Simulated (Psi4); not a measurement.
# CH3AlO (SMILES [CH3][Al]=[O]) at PBE/def2-TZVPD (sweep point 4)

What is the vertical singlet–triplet gap of CH3AlO at PBE/def2-TZVPD (sweep point 4)? 

Program for the calculation: Psi4 1.11.

4 further runs of the same task are left out: 4 set aside as unsound or not needed.

### Step 1. The structure to begin with

The species is CH3AlO (6 atoms), meant as a singlet with charge 0. SMILES: `[CH3][Al]=[O]`. Geometry: relaxed at PBE0-D4/def2-TZVP.

Bond lengths: C1–Al2 1.935 Å, Al2–O3 1.596 Å, C1–H4 1.092 Å, C1–H5 1.092 Å, C1–H6 1.092 Å. Angles: C1–Al2–O3 180.0°, Al2–C1–H4 110.5°, Al2–C1–H5 110.5°, Al2–C1–H6 110.5°, H4–C1–H5 108.4°, H4–C1–H6 108.4°, H5–C1–H6 108.4°.

### Step 2. A single-point energy at PBE/def2-TZVPD (sweep point 4)

File job.inp:

```
memory 1600 MB

molecule {
  C     -0.412500     0.498200    -0.315400
  Al     0.696700    -0.841400     0.532500
  O      1.611700    -1.946300     1.232100
  H      0.065200     1.479100    -0.263900
  H     -1.383600     0.560900     0.180800
  H     -0.577400     0.249400    -1.366100
  symmetry c1
}

set {
  basis def2-TZVPD
  reference rks
  puream true
  scf_type pk
  dft_radial_points 50
  dft_spherical_points 194
}

energy("pbe")
```

The run is started by

```sh
$ psi4 job.inp job.out -n 1
```

job.out (excerpt; [...] marks lines left out):

```text
[...]
  Running in c1 symmetry.
[...]
  Nuclear repulsion =   83.909553177892164
[...]
  Multiplicity = 1
[...]
  Nalpha       = 15
  Nbeta        = 15
[...]
    Number of basis functions: 147
[...]
   @RKS iter   1:  -356.50074078237816    9.69379e-02   9.49954e-03 ADIIS/DIIS
[...]
   @RKS iter  12:  -357.35187668964437   -1.01002e-08   6.17504e-07 DIIS
[...]
    Orbital Energies [Eh]
    ---------------------
    Doubly Occupied:
       1A    -55.363525     2A    -18.680980     3A     -9.908629
       4A     -3.929727     5A     -2.534914     6A     -2.534914
       7A     -2.524307     8A     -0.766481     9A     -0.659670
      10A     -0.397383    11A     -0.397367    12A     -0.343153
      13A     -0.247900    14A     -0.219514    15A     -0.219514
[...]
  @RKS Final Energy:  -357.35187668964437
   => Energetics <=
    Nuclear Repulsion Energy =             83.9095531778921639
    One-Electron Energy =                -661.2094746965447030
    Two-Electron Energy =                 253.4673043472784002
    DFT Exchange-Correlation Energy =     -33.5192595182701751
    Empirical Dispersion Energy =           0.0000000000000000
    VV10 Nonlocal Energy =                  0.0000000000000000
    Total Energy =                       -357.3518766896443708
[...]
 Multipole Moments:
 ------------------------------------------------------------------------------------
     Multipole            Electronic (a.u.)      Nuclear  (a.u.)        Total (a.u.)
 ------------------------------------------------------------------------------------
 L = 1.  Multiply by 2.5417464519 to convert [e a0] to [Debye]
 Dipole X            :          2.3835210           -3.6445458           -1.2610248
 Dipole Y            :         -2.8786002            4.4012802            1.5226801
 Dipole Z            :          1.8217142           -2.7858595           -0.9641454
 Magnitude           :                                                    2.1996168
[...]
```

It took 13 s on 1 thread of AMD EPYC 7R43 (Zen 3), shared host; peak memory 1.2 GiB.

### Step 3. The triplet, same level

File input.dat:

```
memory 1.6 GB

molecule mol {
  0 3
  C     -0.412500     0.498200    -0.315400
  Al     0.696700    -0.841400     0.532500
  O      1.611700    -1.946300     1.232100
  H      0.065200     1.479100    -0.263900
  H     -1.383600     0.560900     0.180800
  H     -0.577400     0.249400    -1.366100
  units angstrom
  symmetry c1
}

set globals {
  basis def2-TZVPD
  reference uks
  puream true
  scf_type pk
  dft_radial_points 50
  dft_spherical_points 194
  maxiter 100
}

energy_value, wavefunction = energy("pbe", return_wfn=True)
print_variables()
```

The run is started by

```sh
$ psi4 -i input.dat -o output.dat -n 1
```

output.dat (excerpt; [...] marks lines left out):

```text
[...]
  Running in c1 symmetry.
[...]
  Nuclear repulsion =   83.909553177892164
[...]
  Multiplicity = 3
[...]
  Nalpha       = 16
  Nbeta        = 14
[...]
    Number of basis functions: 147
[...]
   @UKS iter   1:  -356.63743509587050   -3.97564e-02   7.56320e-03 ADIIS/DIIS
[...]
   @UKS iter  11:  -357.21146486147808   -9.34849e-07   5.31142e-07 DIIS
[...]
   @S^2 Observed:                2.002510963E+00
[...]
    Orbital Energies [Eh]
    ---------------------
    Alpha Occupied:
       1A    -55.388881     2A    -18.813548     3A     -9.869378
       4A     -3.950408     5A     -2.556579     6A     -2.554517
       7A     -2.546785     8A     -0.910385     9A     -0.632835
      10A     -0.391706    11A     -0.379315    12A     -0.370144
      13A     -0.369788    14A     -0.325911    15A     -0.305570
      16A     -0.120711
    Alpha Virtual:
      17A     -0.083652    18A     -0.072661    19A      0.000217
      20A      0.015103    21A      0.026834    22A      0.026998
      23A      0.044000    24A      0.044817    25A      0.051950
[...]
  @UKS Final Energy:  -357.21146486147808
   => Energetics <=
    Nuclear Repulsion Energy =             83.9095531778921639
    One-Electron Energy =                -660.1192892713029323
    Two-Electron Energy =                 252.4922255756977449
    DFT Exchange-Correlation Energy =     -33.4939543437649974
    Empirical Dispersion Energy =           0.0000000000000000
    VV10 Nonlocal Energy =                  0.0000000000000000
    Total Energy =                       -357.2114648614780776
[...]
 Multipole Moments:
 ------------------------------------------------------------------------------------
     Multipole            Electronic (a.u.)      Nuclear  (a.u.)        Total (a.u.)
 ------------------------------------------------------------------------------------
 L = 1.  Multiply by 2.5417464519 to convert [e a0] to [Debye]
 Dipole X            :          3.2839787           -3.6445458           -0.3605671
 Dipole Y            :         -3.9697474            4.4012802            0.4315328
 Dipole Z            :          2.5131817           -2.7858595           -0.2726779
 Magnitude           :                                                    0.6249659
[...]
```

Run time: 18 s. Hardware: 1 thread of AMD EPYC 7R43 (Zen 3), shared host; peak memory 1.2 GiB.

### Step 4. Outcome

Level: PBE/def2-TZVPD (sweep point 4).

```
                                        quantity          value
                           singlet: total energy  -357.35188 Eh
                          singlet: dipole moment         5.59 D
                            singlet: HOMO energy       -5.97 eV
                            singlet: LUMO energy       -2.43 eV
                          singlet: HOMO–LUMO gap        3.55 eV
                           triplet: total energy  -357.21146 Eh
                          triplet: dipole moment         1.59 D
     triplet: HOMO energy (highest over α and β)       -3.28 eV
                                   triplet: ⟨S²⟩          2.003
vertical energy of the triplet above the singlet       3.821 eV
```

**Reading.** At this shape the triplet lies 3.82 eV (88 kcal/mol) above the singlet.
